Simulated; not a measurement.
# C2H2O4: energies up the ladder

Wanted for C2H2O4: energies up the ladder.

Method: the levels named in each step.

**1. The structure to begin with**

Bond lengths: O1–C2 1.196 Å, C2–O3 1.325 Å, C2–C4 1.541 Å, C4–O5 1.196 Å, C4–O6 1.325 Å, O3–H7 0.973 Å, O6–H8 0.973 Å. Angles: O1–C2–O3 125.2°, O1–C2–C4 124.1°, O3–C2–C4 110.7°, C2–O3–H7 111.3°, C2–C4–O5 124.1°, C2–C4–O6 110.7°, O5–C4–O6 125.2°, C4–O6–H8 111.3°.

As a file:

```xyz
8

O     1.2656    0.9319    0.8374
C     0.7541    0.1076    0.1381
O     1.3981   -0.8602   -0.4982
C    -0.7556    0.0445   -0.1623
O    -1.2809    0.5999   -1.0821
O    -1.3827   -0.6892    0.7458
H     2.3562   -0.8158   -0.3328
H    -2.3409   -0.7171    0.5778
```

**2. A rough first relaxation, PBE-D4/def2-SVPD**

Input file input.yaml:

```yaml
crystal:
  periodic: [false, false, false]
  atoms:
    - { symbol: O, position_ang: [1.26559, 0.93195, 0.83737] }
    - { symbol: C, position_ang: [0.75411, 0.10755, 0.13805] }
    - { symbol: O, position_ang: [1.39811, -0.86024, -0.4982] }
    - { symbol: C, position_ang: [-0.75563, 0.04451, -0.16235] }
    - { symbol: O, position_ang: [-1.28085, 0.59988, -1.08213] }
    - { symbol: O, position_ang: [-1.38267, -0.68917, 0.74577] }
    - { symbol: H, position_ang: [2.35618, -0.81584, -0.33283] }
    - { symbol: H, position_ang: [-2.34091, -0.71713, 0.57777] }
basis:
  gaussian: { orbitals: def2-SVPD }
hamiltonian:
  xc: pbe
  dispersion: d4
relax:
  f_tol: 0.03
  max_steps: 200
```

Run with:

```sh
dft run input.yaml --threads 8 --pin off --max-ram 22528MiB --backend cpu --events-out ev --progress --plain --runs-dir out
```

The log of the run, shortened:

```text
Warning: RAYON_NUM_THREADS=8 ignored (pool sized by the plan → 8); use --threads N
[...]
Functional definition: PBE
[...]
1206 factors; their error is unknown
[...]
mean field -10277.53452389 eV, -377.6924273899 hartree, gradient 2.5e-5 eV, S^2 0.000000; 0 other end points of the search recorded, 0 dependent functions left out
[...]
reference -10277.53457537 eV, -377.6924292816 hartree; 23, 23 occupied and 125, 125 virtual orbitals, 1206 factors
relax step   1: F+E_penalty+E_count = -10277.67852013 eV  Δ(F+E_penalty+E_count) = +0.000e0 eV  max|allowed force component| = 1.173e0 eV/Å  Δτ_max = 0.0000 Å  (31 SCF iters, accepted)
[...]
Atom 0 at     1.247433     0.924424     0.846512 Å, force     0.009997     0.001891     0.011439 eV/Å
Atom 1 at     0.752366     0.073234     0.140654 Å, force    -0.008941    -0.015880    -0.018785 eV/Å
Atom 2 at     1.425248    -0.881710    -0.529200 Å, force     0.004322     0.011602     0.003720 eV/Å
Atom 3 at    -0.753206     0.011134    -0.154136 Å, force     0.009184    -0.009061     0.022774 eV/Å
Atom 4 at    -1.262521     0.590234    -1.088531 Å, force    -0.009996    -0.001961    -0.011429 eV/Å
Atom 5 at    -1.409488    -0.700439     0.782000 Å, force    -0.004526     0.009780    -0.007138 eV/Å
Atom 6 at     2.381645    -0.757310    -0.345547 Å, force    -0.006984     0.001894     0.000648 eV/Å
Atom 7 at    -2.367546    -0.658057     0.571698 Å, force     0.006945     0.001735    -0.001230 eV/Å
Dipole moment:     0.004343    -0.435970     0.069661 e Å
```

It took 2.9 s on 8 threads of Intel Xeon 6975P-C (Granite Rapids), shared host; peak memory 0.2 GiB.

The steps of the relaxation:

| step | energy from step 1 (eV) | largest force component (eV/Å) |
| --- | --- | --- |
| 1 | 0.0000 | 1.1726 |
| 2 | -0.0513 | 0.4583 |
| 3 | -0.0618 | 0.1703 |
| 4 | -0.0648 | 0.0965 |
| 5 | -0.0657 | 0.0422 |
| 6 | -0.0659 | 0.0228 |

Step 1 is the start.

Before: Bond lengths: O1–C2 1.196 Å, C2–O3 1.325 Å, C2–C4 1.541 Å, C4–O5 1.196 Å, C4–O6 1.325 Å, O3–H7 0.973 Å, O6–H8 0.973 Å. Angles: O1–C2–O3 125.2°, O1–C2–C4 124.1°, O3–C2–C4 110.7°, C2–O3–H7 111.3°, C2–C4–O5 124.1°, C2–C4–O6 110.7°, O5–C4–O6 125.2°, C4–O6–H8 111.3°.

After: Bond lengths: O1–C2 1.212 Å, C2–O3 1.347 Å, C2–C4 1.535 Å, C4–O5 1.212 Å, C4–O6 1.347 Å, O3–H7 0.982 Å, O6–H8 0.982 Å. Angles: O1–C2–O3 125.7°, O1–C2–C4 122.7°, O3–C2–C4 111.5°, C2–O3–H7 107.7°, C2–C4–O5 122.7°, C2–C4–O6 111.5°, O5–C4–O6 125.7°, C4–O6–H8 107.7°.

**3. Relaxation, PBE0-D4/def2-TZVPPD**

Input file input.yaml:

```yaml
crystal:
  periodic: [false, false, false]
  atoms:
    - { symbol: O, position_ang: [1.24743269, 0.92442429, 0.84651231] }
    - { symbol: C, position_ang: [0.75236561, 0.07323392, 0.14065353] }
    - { symbol: O, position_ang: [1.42524786, -0.8817099, -0.52919979] }
    - { symbol: C, position_ang: [-0.75320613, 0.011134, -0.15413563] }
    - { symbol: O, position_ang: [-1.26252071, 0.5902336, -1.08853135] }
    - { symbol: O, position_ang: [-1.40948794, -0.70043921, 0.78199997] }
    - { symbol: H, position_ang: [2.38164511, -0.75730955, -0.34554743] }
    - { symbol: H, position_ang: [-2.36754649, -0.65805715, 0.5716984] }
basis:
  gaussian: { orbitals: def2-TZVPPD.json }
hamiltonian:
  xc: pbe0
  dispersion: d4
relax:
  f_tol: 0.002
  max_steps: 150
```

Run with:

```sh
dft run input.yaml --threads 8 --pin off --max-ram 22528MiB --backend cpu --events-out ev --progress --plain --runs-dir out
```

The log of the run:

```text
Warning: RAYON_NUM_THREADS=8 ignored (pool sized by the plan → 8); use --threads N
The last accepted step is kept in <dir> (removed where the run ends without a failure and the disk answers)
Engine: dft, x86_64-unknown-linux-gnu
Functional definition: PBE0
  parameter a = 0.25
  parameter kappa = 0.804
  parameter beta = 0.06672455060314922
  exchange = (1 - a)*pbe_x(kappa = kappa, mu = beta*pi^2/3) + a*exact_x
  correlation = pbe_c(beta = beta)
1202 factors; their error is unknown
mean field evaluation 1: about -10280.2817 eV, gradient 7.3e1 eV
mean field evaluation 2: about -10267.0896 eV, gradient 1.1e2 eV
mean field evaluation 4: about -10288.2667 eV, gradient 6.5e0 eV
mean field evaluation 8: about -10288.3348 eV, gradient 2.6e-1 eV
mean field evaluation 16: about -10288.3650 eV, gradient 1.1e-4 eV
mean field -10288.36500125 eV, -378.0904400917 hartree, gradient 1.2e-5 eV, S^2 0.000000; 0 other end points of the search recorded, 0 dependent functions left out
the calculation of the forces begins
reference -10288.36504982 eV, -378.0904418766 hartree; 23, 23 occupied and 245, 245 virtual orbitals, 1202 factors
relax step   1: F+E_penalty+E_count = -10288.48440497 eV  Δ(F+E_penalty+E_count) = +0.000e0 eV  max|allowed force component| = 1.227e0 eV/Å  Δτ_max = 0.0000 Å  (34 SCF iters, accepted)
these checks for a lower state are left out or cut short: starts, cluster_reference, orbital_swaps, neighbouring_geometries, increment
1202 factors; their error is unknown
mean field -10288.41657472 eV, -378.0923353818 hartree, gradient 1.3e-5 eV, S^2 0.000000; 0 other end points of the search recorded, 0 dependent functions left out
the calculation of the forces begins
reference -10288.41662296 eV, -378.0923371546 hartree; 23, 23 occupied and 245, 245 virtual orbitals, 1202 factors
relax step   2: F+E_penalty+E_count = -10288.53662708 eV  Δ(F+E_penalty+E_count) = -5.222e-2 eV  max|allowed force component| = 2.245e-1 eV/Å  Δτ_max = 0.0269 Å  (36 SCF iters, accepted)
these checks for a lower state are left out or cut short: starts, cluster_reference, orbital_swaps, neighbouring_geometries, increment
1202 factors; their error is unknown
mean field evaluation 32: about -10288.4190 eV, gradient 1.6e-4 eV
mean field -10288.41902948 eV, -378.0924255924 hartree, gradient 1.4e-5 eV, S^2 0.000000; 0 other end points of the search recorded, 0 dependent functions left out
the calculation of the forces begins
reference -10288.41907761 eV, -378.0924273612 hartree; 23, 23 occupied and 245, 245 virtual orbitals, 1202 factors
relax step   3: F+E_penalty+E_count = -10288.53928570 eV  Δ(F+E_penalty+E_count) = -2.659e-3 eV  max|allowed force component| = 1.635e-1 eV/Å  Δτ_max = 0.0115 Å  (36 SCF iters, accepted)
[... from here on, the SCF cycles and remarks between the steps are left out ...]
relax step   4: F+E_penalty+E_count = -10288.53995105 eV  Δ(F+E_penalty+E_count) = -6.653e-4 eV  max|allowed force component| = 3.568e-2 eV/Å  Δτ_max = 0.0056 Å  (37 SCF iters, accepted)
relax step   5: F+E_penalty+E_count = -10288.54005602 eV  Δ(F+E_penalty+E_count) = -1.050e-4 eV  max|allowed force component| = 4.531e-2 eV/Å  Δτ_max = 0.0069 Å  (38 SCF iters, accepted)
relax step   6: F+E_penalty+E_count = -10288.54035754 eV  Δ(F+E_penalty+E_count) = -3.015e-4 eV  max|allowed force component| = 3.851e-2 eV/Å  Δτ_max = 0.0150 Å  (37 SCF iters, accepted)
relax step   7: F+E_penalty+E_count = -10288.54068695 eV  Δ(F+E_penalty+E_count) = -3.294e-4 eV  max|allowed force component| = 6.796e-2 eV/Å  Δτ_max = 0.0136 Å  (36 SCF iters, accepted)
relax step   8: F+E_penalty+E_count = -10288.53636049 eV  Δ(F+E_penalty+E_count) = +4.326e-3 eV  max|allowed force component| = 7.374e-1 eV/Å  Δτ_max = 0.1974 Å  (41 SCF iters, rejected (line search))
relax step   9: F+E_penalty+E_count = -10288.54203285 eV  Δ(F+E_penalty+E_count) = -1.346e-3 eV  max|allowed force component| = 6.557e-2 eV/Å  Δτ_max = 0.0430 Å  (35 SCF iters, accepted)
relax step  10: F+E_penalty+E_count = -10288.54382418 eV  Δ(F+E_penalty+E_count) = -1.791e-3 eV  max|allowed force component| = 2.184e-2 eV/Å  Δτ_max = 0.0540 Å  (35 SCF iters, accepted)
relax step  11: F+E_penalty+E_count = -10288.54517691 eV  Δ(F+E_penalty+E_count) = -1.353e-3 eV  max|allowed force component| = 1.026e-1 eV/Å  Δτ_max = 0.0510 Å  (34 SCF iters, accepted)
relax step  12: F+E_penalty+E_count = -10288.54464604 eV  Δ(F+E_penalty+E_count) = +5.309e-4 eV  max|allowed force component| = 4.136e-1 eV/Å  Δτ_max = 0.0868 Å  (36 SCF iters, rejected (line search))
relax step  13: F+E_penalty+E_count = -10288.54660963 eV  Δ(F+E_penalty+E_count) = -1.433e-3 eV  max|allowed force component| = 1.198e-1 eV/Å  Δτ_max = 0.0422 Å  (35 SCF iters, accepted)
relax step  14: F+E_penalty+E_count = -10288.54605091 eV  Δ(F+E_penalty+E_count) = +5.587e-4 eV  max|allowed force component| = 2.948e-1 eV/Å  Δτ_max = 0.0962 Å  (41 SCF iters, rejected (line search))
relax step  15: F+E_penalty+E_count = -10288.54845578 eV  Δ(F+E_penalty+E_count) = -1.846e-3 eV  max|allowed force component| = 1.108e-1 eV/Å  Δτ_max = 0.0469 Å  (35 SCF iters, accepted)
relax step  16: F+E_penalty+E_count = -10288.54995603 eV  Δ(F+E_penalty+E_count) = -1.500e-3 eV  max|allowed force component| = 1.426e-1 eV/Å  Δτ_max = 0.0488 Å  (35 SCF iters, accepted)
relax step  17: F+E_penalty+E_count = -10288.55247534 eV  Δ(F+E_penalty+E_count) = -2.519e-3 eV  max|allowed force component| = 8.289e-2 eV/Å  Δτ_max = 0.0715 Å  (36 SCF iters, accepted)
relax step  18: F+E_penalty+E_count = -10288.55630600 eV  Δ(F+E_penalty+E_count) = -3.831e-3 eV  max|allowed force component| = 5.888e-2 eV/Å  Δτ_max = 0.0952 Å  (34 SCF iters, accepted)
relax step  19: F+E_penalty+E_count = -10288.53971148 eV  Δ(F+E_penalty+E_count) = +1.659e-2 eV  max|allowed force component| = 5.824e-1 eV/Å  Δτ_max = 0.0768 Å  (35 SCF iters, rejected (line search))
relax step  20: F+E_penalty+E_count = -10288.55775376 eV  Δ(F+E_penalty+E_count) = -1.448e-3 eV  max|allowed force component| = 2.503e-2 eV/Å  Δτ_max = 0.0384 Å  (35 SCF iters, accepted)
relax step  21: F+E_penalty+E_count = -10288.55917820 eV  Δ(F+E_penalty+E_count) = -1.424e-3 eV  max|allowed force component| = 2.068e-1 eV/Å  Δτ_max = 0.0823 Å  (35 SCF iters, accepted)
relax step  22: F+E_penalty+E_count = -10288.55972395 eV  Δ(F+E_penalty+E_count) = -5.458e-4 eV  max|allowed force component| = 9.752e-2 eV/Å  Δτ_max = 0.0033 Å  (36 SCF iters, accepted)
relax step  23: F+E_penalty+E_count = -10288.56166812 eV  Δ(F+E_penalty+E_count) = -1.944e-3 eV  max|allowed force component| = 1.945e-2 eV/Å  Δτ_max = 0.0651 Å  (36 SCF iters, accepted)
relax step  24: F+E_penalty+E_count = -10288.55770463 eV  Δ(F+E_penalty+E_count) = +3.963e-3 eV  max|allowed force component| = 2.270e-1 eV/Å  Δτ_max = 0.0198 Å  (35 SCF iters, rejected (line search))
relax step  25: F+E_penalty+E_count = -10288.56188592 eV  Δ(F+E_penalty+E_count) = -2.178e-4 eV  max|allowed force component| = 1.417e-2 eV/Å  Δτ_max = 0.0099 Å  (36 SCF iters, accepted)
relax step  26: F+E_penalty+E_count = -10288.56269496 eV  Δ(F+E_penalty+E_count) = -8.090e-4 eV  max|allowed force component| = 2.195e-1 eV/Å  Δτ_max = 0.0964 Å  (41 SCF iters, accepted)
relax step  27: F+E_penalty+E_count = -10288.56325551 eV  Δ(F+E_penalty+E_count) = -5.605e-4 eV  max|allowed force component| = 8.085e-2 eV/Å  Δτ_max = 0.0116 Å  (36 SCF iters, accepted)
relax step  28: F+E_penalty+E_count = -10288.56389502 eV  Δ(F+E_penalty+E_count) = -6.395e-4 eV  max|allowed force component| = 3.806e-3 eV/Å  Δτ_max = 0.0357 Å  (35 SCF iters, accepted)
relax step  29: F+E_penalty+E_count = -10288.56189207 eV  Δ(F+E_penalty+E_count) = +2.003e-3 eV  max|allowed force component| = 4.054e-1 eV/Å  Δτ_max = 0.1351 Å  (39 SCF iters, rejected (line search))
relax step  30: F+E_penalty+E_count = -10288.56405863 eV  Δ(F+E_penalty+E_count) = -1.636e-4 eV  max|allowed force component| = 3.469e-2 eV/Å  Δτ_max = 0.0377 Å  (35 SCF iters, accepted)
relax step  31: F+E_penalty+E_count = -10288.56353626 eV  Δ(F+E_penalty+E_count) = +5.224e-4 eV  max|allowed force component| = 2.707e-1 eV/Å  Δτ_max = 0.0987 Å  (41 SCF iters, rejected (line search))
relax step  32: F+E_penalty+E_count = -10288.56443418 eV  Δ(F+E_penalty+E_count) = -3.755e-4 eV  max|allowed force component| = 7.403e-2 eV/Å  Δτ_max = 0.0483 Å  (35 SCF iters, accepted)
relax step  33: F+E_penalty+E_count = -10288.56414241 eV  Δ(F+E_penalty+E_count) = +2.918e-4 eV  max|allowed force component| = 1.172e-1 eV/Å  Δτ_max = 0.0309 Å  (37 SCF iters, rejected (line search))
relax step  34: F+E_penalty+E_count = -10288.56483018 eV  Δ(F+E_penalty+E_count) = -3.960e-4 eV  max|allowed force component| = 6.581e-3 eV/Å  Δτ_max = 0.0155 Å  (34 SCF iters, accepted)
relax step  35: F+E_penalty+E_count = -10288.56492659 eV  Δ(F+E_penalty+E_count) = -9.641e-5 eV  max|allowed force component| = 4.605e-2 eV/Å  Δτ_max = 0.0244 Å  (37 SCF iters, accepted)
relax step  36: F+E_penalty+E_count = -10288.56497654 eV  Δ(F+E_penalty+E_count) = -4.995e-5 eV  max|allowed force component| = 5.170e-2 eV/Å  Δτ_max = 0.0135 Å  (37 SCF iters, accepted)
relax step  37: F+E_penalty+E_count = -10288.56506250 eV  Δ(F+E_penalty+E_count) = -8.596e-5 eV  max|allowed force component| = 5.450e-2 eV/Å  Δτ_max = 0.0239 Å  (37 SCF iters, accepted)
relax step  38: F+E_penalty+E_count = -10288.56511785 eV  Δ(F+E_penalty+E_count) = -5.535e-5 eV  max|allowed force component| = 4.352e-2 eV/Å  Δτ_max = 0.0183 Å  (36 SCF iters, accepted)
relax step  39: F+E_penalty+E_count = -10288.56515209 eV  Δ(F+E_penalty+E_count) = -3.424e-5 eV  max|allowed force component| = 2.835e-2 eV/Å  Δτ_max = 0.0178 Å  (36 SCF iters, accepted)
relax step  40: F+E_penalty+E_count = -10288.56517806 eV  Δ(F+E_penalty+E_count) = -2.597e-5 eV  max|allowed force component| = 2.047e-2 eV/Å  Δτ_max = 0.0102 Å  (37 SCF iters, accepted)
relax step  41: F+E_penalty+E_count = -10288.56517011 eV  Δ(F+E_penalty+E_count) = +7.949e-6 eV  max|allowed force component| = 2.662e-2 eV/Å  Δτ_max = 0.0024 Å  (38 SCF iters, rejected (line search))
relax step  42: F+E_penalty+E_count = -10288.56518853 eV  Δ(F+E_penalty+E_count) = -1.047e-5 eV  max|allowed force component| = 4.337e-3 eV/Å  Δτ_max = 0.0011 Å  (38 SCF iters, accepted)
relax step  43: F+E_penalty+E_count = -10288.56519048 eV  Δ(F+E_penalty+E_count) = -1.945e-6 eV  max|allowed force component| = 8.741e-4 eV/Å  Δτ_max = 0.0009 Å  (39 SCF iters, accepted)
relax step  44: F+E_penalty+E_count = -10288.56519104 eV  Δ(F+E_penalty+E_count) = -5.677e-7 eV  max|allowed force component| = 4.501e-4 eV/Å  Δτ_max = 0.0025 Å  (37 SCF iters, accepted)
these checks for a lower state are left out or cut short: starts, cluster_reference, orbital_swaps, neighbouring_geometries, increment
1202 factors; their error is unknown
mean field -10288.44552020 eV, -378.0933991086 hartree, gradient 1.6e-5 eV, S^2 0.000000; 0 other end points of the search recorded, 0 dependent functions left out
the calculation of the forces begins
reference -10288.44556718 eV, -378.0934008350 hartree; 23, 23 occupied and 245, 245 virtual orbitals, 1202 factors
relax step  45: F+E_penalty+E_count = -10288.56519128 eV  Δ(F+E_penalty+E_count) = -2.328e-7 eV  max|allowed force component| = 1.897e-4 eV/Å  Δτ_max = 0.0029 Å  (38 SCF iters, accepted)
1202 factors; their error is unknown
mean field evaluation 352: about -10288.4134 eV, gradient 1.8e-4 eV
mean field -10288.44552020 eV, -378.0933991086 hartree, gradient 1.6e-5 eV, S^2 0.000000; 1 other end points of the search recorded, 0 dependent functions left out
the calculation of the forces begins
reference -10288.44556718 eV, -378.0934008350 hartree; 23, 23 occupied and 245, 245 virtual orbitals, 1202 factors
Total energy: -10288.56523825 eV, -378.0977986659 hartree
Atom 0 at     1.142823     0.044785     1.329901 Å, force     0.000055    -0.000050     0.000025 eV/Å
Atom 1 at     0.745094    -0.136924     0.218336 Å, force    -0.000153     0.000190     0.000145 eV/Å
Atom 2 at     1.507242    -0.301288    -0.857407 Å, force     0.000002    -0.000063    -0.000059 eV/Å
Atom 3 at    -0.741613    -0.212673    -0.162488 Å, force     0.000087    -0.000158     0.000052 eV/Å
Atom 4 at    -1.139357    -0.394311    -1.274059 Å, force    -0.000023     0.000041    -0.000059 eV/Å
Atom 5 at    -1.503750    -0.048390     0.913281 Å, force     0.000131     0.000017    -0.000075 eV/Å
Atom 6 at     2.426062    -0.245373    -0.565128 Å, force    -0.000027     0.000009    -0.000024 eV/Å
Atom 7 at    -2.422571    -0.104317     0.621014 Å, force    -0.000072     0.000015    -0.000005 eV/Å
Dipole moment:     0.000007    -0.000029     0.000002 e Å
```

It took 59 s on 8 threads of Intel Xeon 6975P-C (Granite Rapids), shared host; peak memory 0.84 GiB.

Relaxation path:

```
step  energy from step 1 (eV)  largest force component (eV/Å)
   1                   0.0000                          1.2273
   2                  -0.0522                          0.2245
   3                  -0.0549                          0.1635
   4                  -0.0555                          0.0357
   5                  -0.0557                          0.0453
   6                  -0.0560                          0.0385
   7                  -0.0563                          0.0680
   8                  -0.0520                          0.7374
   9                  -0.0576                          0.0656
  10                  -0.0594                          0.0218
  11                  -0.0608                          0.1026
  12                  -0.0602                          0.4136
  13                  -0.0622                          0.1198
  14                  -0.0616                          0.2948
  15                  -0.0641                          0.1108
  16                  -0.0656                          0.1426
  17                  -0.0681                          0.0829
  18                  -0.0719                          0.0589
  19                  -0.0553                          0.5824
  20                  -0.0733                          0.0250
  21                  -0.0748                          0.2068
  22                  -0.0753                          0.0975
  23                  -0.0773                          0.0194
  24                  -0.0733                          0.2270
  25                  -0.0775                          0.0142
  26                  -0.0783                          0.2195
  27                  -0.0789                          0.0809
  28                  -0.0795                          0.0038
  29                  -0.0775                          0.4054
  30                  -0.0797                          0.0347
  31                  -0.0791                          0.2707
  32                  -0.0800                          0.0740
  33                  -0.0797                          0.1172
  34                  -0.0804                          0.0066
  35                  -0.0805                          0.0461
  36                  -0.0806                          0.0517
  37                  -0.0807                          0.0545
  38                  -0.0807                          0.0435
  39                  -0.0807                          0.0284
  40                  -0.0808                          0.0205
  41                  -0.0808                          0.0266
  42                  -0.0808                          0.0043
  43                  -0.0808                          0.0009
  44                  -0.0808                          0.0004
  45                  -0.0808                          0.0002
```

Step 1 is the start. Steps 8, 12, 14, 19, 24, 29, 31, 33 and more were tried and not accepted.

Before: Bond lengths: O1–C2 1.212 Å, C2–O3 1.347 Å, C2–C4 1.535 Å, C4–O5 1.212 Å, C4–O6 1.347 Å, O3–H7 0.982 Å, O6–H8 0.982 Å. Angles: O1–C2–O3 125.7°, O1–C2–C4 122.7°, O3–C2–C4 111.5°, C2–O3–H7 107.7°, C2–C4–O5 122.7°, C2–C4–O6 111.5°, O5–C4–O6 125.7°, C4–O6–H8 107.7°.

After: Bond lengths: O1–C2 1.194 Å, C2–O3 1.329 Å, C2–C4 1.537 Å, C4–O5 1.194 Å, C4–O6 1.329 Å, O3–H7 0.966 Å, O6–H8 0.966 Å. Angles: O1–C2–O3 125.5°, O1–C2–C4 124.1°, O3–C2–C4 110.4°, C2–O3–H7 107.1°, C2–C4–O5 124.1°, C2–C4–O6 110.4°, O5–C4–O6 125.5°, C4–O6–H8 107.1°.

(Part 1 of 2 ends here.)
